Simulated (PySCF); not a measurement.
Adiabatic electron affinity: calculation against experiment

Energies: PBE0-D3(BJ)/ma-def2-TZVP (PySCF, density fitting, integration grid level 2) on PBE0-D3(BJ)/ma-def2-SVP structures. The prefix ma- adds one diffuse s and one diffuse p function on all atoms but H. Zero-point energies come from unscaled PBE0-D3(BJ)/ma-def2-SVP harmonic frequencies.

```csv
molecule,computed / eV,measured / eV,difference
"methyl radical, [CH3] (CH3•, doublet)",-0.08,0.08,-0.16
"sulfur dioxide, O=S=O (O2S)",1.31,1.10,0.21
"sulfur dimer, [S][S] (S2, triplet)",1.57,1.66,-0.09
```

Measured values: NIST Chemistry WebBook, evaluated or the median of agreeing entries. Mean signed difference -0.01 eV, mean absolute 0.15 eV, over these rows.

Question: What do calculation and experiment give for hydroperoxo, `[O]O` (HO2•, doublet)?

Answer: Computed 0.71 eV, measured 1.08 eV.

---

## Adiabatic ionisation energy: calculation against experiment

Energies: CAM-B3LYP-D3(BJ)/ma-def2-TZVP (PySCF, density fitting, integration grid level 2) on PBE0-D3(BJ)/ma-def2-SVP structures. The prefix ma- adds one diffuse s and one diffuse p function on all atoms but H. Zero-point energies come from unscaled PBE0-D3(BJ)/ma-def2-SVP harmonic frequencies.

```tsv
molecule	computed / eV	measured / eV	difference
ethylene, C=C (C2H4)	10.28	10.51	-0.23
C#N (CHN)	13.49	13.60	-0.11
carbon monoxide, [C-]#[O+] (CO)	14.24	14.01	0.23
```

Measured values: NIST Chemistry WebBook, evaluated or the median of agreeing entries. Mean signed difference -0.04 eV, mean absolute 0.19 eV, over these rows.

**Question.** What do calculation and experiment give for formaldehyde, `C=O` (CH2O)?

**Answer.** Computed 10.80 eV, measured 10.88 eV.

---

# Deprotonation enthalpy (ΔH): calculation against experiment

Computed at PBE0-D3(BJ)/ma-def2-TZVP // PBE0-D3(BJ)/ma-def2-SVP with PySCF (density fitting, grid level 2). Thermal corrections: PBE0-D3(BJ)/ma-def2-SVP frequencies, unscaled, ideal gas at 298.15 K and 1 bar, quasi-RRHO entropy.

| molecule | computed / kJ/mol | measured / kJ/mol | difference |
| --- | --- | --- | --- |
| pyrazole, `c1cn[nH]c1` (C3H4N2) | 1493 | 1479 | 14 |
| hydrogen fluoride, `F` (HF) | 1549 | 1555 | -6 |
| ammonia, `N` (NH3) | 1699 | 1688 | 11 |

Measured values: NIST Chemistry WebBook, evaluated or the median of agreeing entries. Evaluated proton affinities, basicities and acidities carry uncertainties of about 8 kJ/mol, some more. Mean signed difference 6.4 kJ/mol, mean absolute 10.2 kJ/mol, over these rows.

What do calculation and experiment give for `C#C` (C2H2)?

Computed 1582 kJ/mol, measured 1580 kJ/mol.

Run times: 12 timed runs behind this (inputs of 2 to 9 atoms) needed 2.4 s to 18 min of wall time each (median 29 s), on one thread of various AMD EPYC and Arm Neoverse processors. The hosts were shared, so the times are rough.
